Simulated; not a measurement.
**Zinc-blende BP: Born effective charge (magnitude) by level of theory**

No measured value is used here.

```csv
level (code),value (e),cell (Å³/atom)
LDA,0.64,11.32
PBE,0.49,11.76
PBEsol,0.56,11.54
revPBE,[?],11.92
RPBE,0.42,11.97
PBE-D3(BJ),[?],11.45
r²SCAN,0.46,11.67
```

**Question.** Fill in the missing entries.

**Answer.** 
- revPBE, value (e): 0.44
- PBE-D3(BJ), value (e): 0.58

Each level is taken at its own relaxed cell. Cutoffs and k meshes differ between the levels. The program's density-functional and Hartree–Fock values are scalar-relativistic unless marked +SOC, with PAW data made under PBE.
